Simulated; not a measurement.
**Relaxing V3Mo**

All numbers below come from DFT PBE, scalar-relativistic, plane waves, PAW. Cutoff 420 eV, Γ-centred k mesh, Gaussian smearing, no spin polarisation in the final step.

V3Mo was placed on the Cu3Au (L1_2) structure type (Pm-3m, No. 221), with Mo in place of Au, V in place of Cu, at a guessed volume.

```xyz
4
Lattice="3.7969 0.0000 0.0000 0.0000 3.7969 0.0000 0.0000 0.0000 3.7969" Properties=species:S:1:pos:R:3 pbc="T T T"
V     0.0000    1.8984    1.8984
V     1.8984    0.0000    1.8984
V     1.8984    1.8984    0.0000
Mo    0.0000    0.0000    0.0000
```

Cell and atoms relax at zero pressure; the relaxation can't lower the symmetry of the start. After a coarse first stage the cell is made exact in the group found at 0.06 Å.

The zero of energy is the elements' standard structures at the same level; no fitted shifts are applied.

Describe the relaxed structure.

It keeps Pm-3m (No. 221). The result has the Cu3Au (L1_2) structure. Conventional cell: a = 3.868 Å. V has 4 Mo at 2.74 Å and 8 V at 2.74 Å; Mo has 12 V at 2.74 Å.

```xyz
4
Lattice="3.8684 0.0000 0.0000 0.0000 3.8684 0.0000 0.0000 0.0000 3.8684" Properties=species:S:1:pos:R:3 pbc="T T T"
V     0.0000    1.9342    1.9342
V     1.9342    0.0000    1.9342
V     1.9342    1.9342    0.0000
Mo    0.0000    0.0000    0.0000
```

What are its volume, energy, density and gap?

The volume per atom is 14.47 Å³. The density is 7.14 g/cm³. The energy over the elements is 0.29 eV/atom. The gap on the 12×12×12 mesh is 0 eV (a metal).

The final run used a 12×12×12 mesh on its 4-atom cell and 0.10 eV smearing. For metals, differences of a few meV/atom aren't resolved. A structure relaxed within its symmetry needn't be a true minimum. The steps took about 60 core-seconds in all.

Cost: 3 runs of about 0.93 core-minutes in all, on Arm Neoverse V1 (shared hosts).